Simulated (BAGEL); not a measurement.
**HCl (hydrogen chloride) at HF/3-21G (density fitting with qzvpp-jkfit)**

What is the vertical ionisation energy of HCl (hydrogen chloride) at HF/3-21G (density fitting with qzvpp-jkfit)? 

The calculation is run with BAGEL 1.2.2.

8 further runs of the same task are left out: 8 set aside as unsound or not needed.

**1. The system as given**

The species is HCl (2 atoms), meant as a singlet with charge 0. As SMILES, `Cl`. Geometry: relaxed at PBE0-D4/def2-TZVP.

Bond lengths: Cl1–H2 1.279 Å.

**2. The energy at HF/3-21G (density fitting with qzvpp-jkfit)**

Input file job.json:

```json
{ "bagel": [

{
  "title": "molecule",
  "basis": "3-21g",
  "df_basis": "qzvpp-jkfit",
  "angstrom": true,
  "geometry": [
    { "atom": "Cl", "xyz": [    0.546000,   -0.178500,    0.280800 ] },
    { "atom": "H", "xyz": [   -0.546000,    0.178500,   -0.280800 ] }
  ]
},
{ "title": "hf" },
{ "title": "print", "file": "orbitals.molden", "orbitals": true }

]}
```

Command:

```sh
$ BAGEL_NUM_THREADS=1 BAGEL job.json > job.out
```

Log:

```text
* using 1 threads per process

  ===============================================================
  ===============================================================

  *** Geometry ***

  { "atom" : "Cl", "xyz" : [      1.031790,     -0.337316,      0.530635 ] },
  { "atom" : "H", "xyz" : [     -1.031790,      0.337316,     -0.530635 ] },

  Number of auxiliary basis functions:      146

  Since a DF basis is specified, we compute 2- and 3-index integrals:
    o Being stored without compression. Storage requirement is 0.000 GB

  Number of basis functions:       15
  Number of electrons      :       18

    * METHOD: MOLECULE                             0.02

  *** RHF ***

  === Nuclear Repulsion ===
     7.0347769498

      * DIIS with orbital gradients will be used.

  === RHF iteration (3-21g) ===
      0       -457.84592147          0.02506972           0.00
      1       -457.86814689          0.00387577           0.00
      2       -457.86919783          0.00119742           0.00
      3       -457.86925541          0.00014495           0.00
      4       -457.86925681          0.00001423           0.00
      5       -457.86925682          0.00000126           0.00
      6       -457.86925682          0.00000010           0.00
      7       -457.86925682          0.00000001           0.00
      8       -457.86925682          0.00000000           0.00
    * SCF iteration converged.

    * Permanent dipole moment:
           (    0.621834,    -0.203292,     0.319800) a.u.

    * METHOD: HF                                   0.03

    * METHOD: PRINT                                0.00

  ===============================================================
```

It took 0.2 s on 1 thread of Arm Neoverse V2, shared host.

**3. The doublet cation at the same level**

Input file job.json:

```json
{ "bagel" : [

{
  "title" : "molecule",
  "basis" : "3-21g",
  "df_basis" : "qzvpp-jkfit",
  "angstrom" : true,
  "geometry" : [
    { "atom" : "Cl", "xyz" : [       0.546000,      -0.178500,       0.280800 ] },
    { "atom" : "H", "xyz" : [      -0.546000,       0.178500,      -0.280800 ] }
  ]
},

{ "title" : "uhf", "charge" : 1, "nopen" : 1 },

{ "title" : "print", "file" : "orbitals.molden", "orbitals" : true }

]}
```

Command:

```sh
$ BAGEL_NUM_THREADS=1 BAGEL job.json > job.out
```

Log:

```text
* using 1 threads per process

  ===============================================================
  ===============================================================

  *** Geometry ***

  { "atom" : "Cl", "xyz" : [      1.031790,     -0.337316,      0.530635 ] },
  { "atom" : "H", "xyz" : [     -1.031790,      0.337316,     -0.530635 ] },

  Number of auxiliary basis functions:      146

  Since a DF basis is specified, we compute 2- and 3-index integrals:
    o Being stored without compression. Storage requirement is 0.000 GB

  Number of basis functions:       15
  Number of electrons      :       18

    * METHOD: MOLECULE                             0.02

  *** Open-shell HF ***

  === Nuclear Repulsion ===
     7.0347769498

      * DIIS with orbital gradients will be used.

  === UHF iteration (3-21g) ===
      0       -457.40273841          0.04518894           0.00
      1       -457.43189731          0.00917817           0.00
      2       -457.43279271          0.00109398           0.00
      3       -457.43288256          0.00043698           0.00
      4       -457.43291081          0.00007442           0.00
      5       -457.43292181          0.00001209           0.00
      6       -457.43292531          0.00000388           0.00
      7       -457.43292621          0.00000166           0.00
      8       -457.43292649          0.00000029           0.00
      9       -457.43292650          0.00000003           0.00
     10       -457.43292650          0.00000000           0.00
    * SCF iteration converged.

    * S^2 (UHF) is 0.7525

    * Permanent dipole moment:
           (    0.756254,    -0.247237,     0.388931) a.u.

    * METHOD: UHF                                  0.04

    * METHOD: PRINT                                0.00

  ===============================================================
```

It took 0.2 s on 1 thread of Arm Neoverse V2, shared host.

**4. What came out**

Level: HF/3-21G (density fitting with qzvpp-jkfit).

| quantity | value |
| --- | --- |
| singlet HCl: total energy | -457.86926 Eh |
| singlet HCl: dipole moment | 1.85 D |
| singlet HCl: HOMO energy | -13.04 eV |
| singlet HCl: LUMO energy | 4.67 eV |
| singlet HCl: HOMO–LUMO gap | 17.72 eV |
| doublet cation: total energy | -457.43293 Eh |
| doublet cation: ⟨S²⟩ | 0.752 |
| vertical ionisation energy (to the doublet cation) | 11.873 eV |

What this shows: Removing an electron at fixed nuclei costs 11.87 eV (274 kcal/mol). The negative HOMO energy of the first species, 13.04 eV, lies 1.17 eV above that difference.
